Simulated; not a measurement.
# C2HNS: harmonic frequencies at the relaxed geometry in Python

Aim: harmonic frequencies at the relaxed geometry, for C2HNS, run from a script.

Computed with the Python package of the program. Level of theory: PBE/def2-SVP.

### 1 The system

Bond lengths: S1–C2 1.665 Å, C2–C3 1.441 Å, C3–N4 1.162 Å, C2–H5 1.100 Å. Angles: S1–C2–C3 118.4°, S1–C2–H5 125.4°, C3–C2–H5 116.3°, C2–C3–N4 177.9°.

No structure file is read: the coordinates are typed or built in the script.

### 2 The code

freq.py

```python
"""Vibrations and zero-point energy of C2HNS."""

import dft as az
from ase import Atoms
import numpy as np

BASIS = "def2-SVP"
FUNCTIONAL = "pbe"

atoms = Atoms(["S", "C", "C", "N", "H"], positions=[
    (-1.6192, -1.0388, -0.0605),
    (-0.5173, 0.2094, -0.0432),
    (0.8822, -0.115, 0.0631),
    (2.0199, -0.3348, 0.1475),
    (-0.7656, 1.2792, -0.1068),
])
molecule = az.Crystal.molecule_from_ase(atoms)

calc = (
    molecule.calculation()
    .basis(gaussian=BASIS)
    .functional(FUNCTIONAL)
)
symbols = [site.symbol for site in molecule.cartesian_sites]
start = np.array([site.position_ang for site in molecule.cartesian_sites], dtype=float)
report = calc.relax(force_tolerance=0.003, max_steps=100).run(threads=1, pin="off").report
end = np.array(report["positions_ang"])

print("final positions (A) and the move of each atom")
for symbol, xyz, old in zip(symbols, end, start):
    print(f"{symbol:2s} {xyz[0]:10.5f} {xyz[1]:10.5f} {xyz[2]:10.5f}   {np.linalg.norm(xyz - old):7.4f}")

# frequencies need a stationary point, so they are taken at the relaxed geometry
minimum = az.Crystal.molecule()
for symbol, place in zip(symbols, end):
    minimum = minimum.atom(symbol, place.tolist())
vibrating = (
    minimum.calculation()
    .basis(gaussian=BASIS)
    .functional(FUNCTIONAL)
    .phonons(temperatures=(100, 500, 100))
)
vib = vibrating.run(threads=1, pin="off").report["vibrations"]
sums = vib["harmonic_sums"]
modes = [m["omega_inv_cm"] for m in sums["modes_at_gamma"] if m["rigid_motion"] == "no"]
for number, w in enumerate(modes, start=1):
    print(f"mode {number:2d} {w:9.1f} 1/cm {w / 8065.544 * 1000:8.2f} meV")
print("imaginary modes:", sum(w < 0 for w in modes), " zero-point energy:", round(sums["zero_point_energy_ev"], 4), "eV")
print("T (K)   F_vib (eV)   S_vib (meV/K)   C_vib (meV/K)")
for row in zip(sums["temperatures_k"], sums["vibrational_free_energy_ev"], vib["entropy_ev_per_k"], vib["heat_capacity_ev_per_k"]):
    print(f"{row[0]:6.1f} {row[1]:11.4f} {1000 * row[2]:13.4f} {1000 * row[3]:15.4f}")
```

### 3 The input behind the calls

The package turns the script's settings into the engine's input (first run):

```yaml
crystal:
  periodic: [false, false, false]
  atoms:
    - { symbol: S, position_ang: [-1.6192, -1.0388, -0.0605] }
    - { symbol: C, position_ang: [-0.5173, 0.2094, -0.0432] }
    - { symbol: C, position_ang: [0.8822, -0.115, 0.0631] }
    - { symbol: "N", position_ang: [2.0199, -0.3348, 0.1475] }
    - { symbol: H, position_ang: [-0.7656, 1.2792, -0.1068] }
basis:
  gaussian:
    orbitals: def2-SVP
hamiltonian:
  xc: pbe
relax:
  f_tol: 0.003
  max_steps: 100
```

### 4 Launch

Started as:

```sh
python freq.py
```

Log:

```text
final positions (A) and the move of each atom
S    -1.65326   -0.99936   -0.06434    0.0523
C    -0.51018    0.17004   -0.04103    0.0401
C     0.89026   -0.09989    0.06292    0.0171
N     2.04296   -0.31977    0.14839    0.0275
H    -0.76979    1.24897   -0.10584    0.0305
mode  1     193.2 1/cm    23.95 meV
mode  2     353.5 1/cm    43.83 meV
mode  3     523.1 1/cm    64.85 meV
mode  4     818.8 1/cm   101.52 meV
mode  5     900.9 1/cm   111.70 meV
mode  6    1093.8 1/cm   135.62 meV
mode  7    1291.9 1/cm   160.17 meV
mode  8    2239.7 1/cm   277.69 meV
mode  9    3013.5 1/cm   373.63 meV
imaginary modes: 0  zero-point energy: 0.6465 eV
T (K)   F_vib (eV)   S_vib (meV/K)   C_vib (meV/K)
 100.0      0.6459        0.0250          0.0637
 200.0      0.6396        0.1029          0.1715
 300.0      0.6250        0.1914          0.2696
 400.0      0.6013        0.2807          0.3524
 500.0      0.5689        0.3667          0.4179
```

Wall time 55 s (1 thread of Intel Xeon Platinum 8175M at 2.50GHz (Skylake/Cascade Lake), shared host); peak memory 0.21 GiB.

### 5 Inputs of later runs

The engine's inputs for the other runs:

Run 2, against run 1:

```diff
@@ -4,5 +4,5 @@
-    - { symbol: S, position_ang: [-1.6192, -1.0388, -0.0605] }
-    - { symbol: C, position_ang: [-0.5173, 0.2094, -0.0432] }
-    - { symbol: C, position_ang: [0.8822, -0.115, 0.0631] }
-    - { symbol: "N", position_ang: [2.0199, -0.3348, 0.1475] }
-    - { symbol: H, position_ang: [-0.7656, 1.2792, -0.1068] }
+    - { symbol: S, position_ang: [-1.6532589198840177, -0.9993585521042645, -0.06434340089986976] }
+    - { symbol: C, position_ang: [-0.510176037598174, 0.17004384281604806, -0.04102598157588808] }
+    - { symbol: C, position_ang: [0.8902607612136333, -0.09988651026310066, 0.06292038895266922] }
+    - { symbol: "N", position_ang: [2.0429611195859922, -0.3197665037919344, 0.14839274636448155] }
+    - { symbol: H, position_ang: [-0.7697869233174343, 1.2489677233432515, -0.10584375284139291] }
@@ -14,3 +14,5 @@
-relax:
-  f_tol: 0.003
-  max_steps: 100
+phonons:
+  temperatures:
+    t_min: 100.0
+    t_max: 500.0
+    t_step: 100.0
```

### 6 The engine's runs

The 2 runs, in the order started:

| run | kind of run | energy from run 1 (eV) | SCF cycles in all | CPU time (s) |
| --- | --- | --- | --- | --- |
| 1 | relaxation | 0.0000 | 82 | 17 |
| 2 | phonons | 0.0000 | 207 | 37 |

### 7 Path of the relaxation of run 1

The steps of the relaxation:

| step | E - E(step 1) (eV) | largest force component (eV/Å) |
| --- | --- | --- |
| 1 | 0.0000 | 1.9667 |
| 2 | -0.0431 | 0.8482 |
| 3 | -0.0516 | 0.2472 |
| 4 | -0.0553 | 0.0732 |
| 5 | -0.0554 | 0.0316 |
| 6 | -0.0555 | 0.0098 |
| 7 | -0.0555 | 0.0058 |
| 8 | -0.0555 | 0.0002 |

Step 1 is the start.

Before: Bond lengths: S1–C2 1.665 Å, C2–C3 1.441 Å, C3–N4 1.162 Å, C2–H5 1.100 Å. Angles: S1–C2–C3 118.4°, S1–C2–H5 125.4°, C3–C2–H5 116.3°, C2–C3–N4 177.9°.

After: Bond lengths: S1–C2 1.635 Å, C2–C3 1.430 Å, C3–N4 1.177 Å, C2–H5 1.112 Å. Angles: S1–C2–C3 123.4°, S1–C2–H5 122.0°, C3–C2–H5 114.6°, C2–C3–N4 179.9°.

### 8 Harmonic frequencies

Frequencies (cm⁻¹; negative: imaginary): 193, 354, 523, 819, 901, 1094, 1292, 2240, 3014.

### 9 Results

| quantity | value |
| --- | --- |
| runs compared | 2 |
| moves of the relaxation of run 1 | 7 |
| energy gained in run 1 | 0.055 eV |
| last largest force component of run 1 | 0.0002 eV/Å |
| highest frequency | 3014 cm⁻¹ |
| imaginary modes | 0 |
| zero-point energy | 0.646 eV |

**Reading.** Run 1: After 7 moves the largest shift is 0.052 Å, of atom 1 (S). All frequencies are real, so the geometry is a minimum. The values are harmonic; measured fundamentals also hold anharmonic shifts, mostly downward for stretches. The frequencies are harmonic and unscaled, in a modest basis.
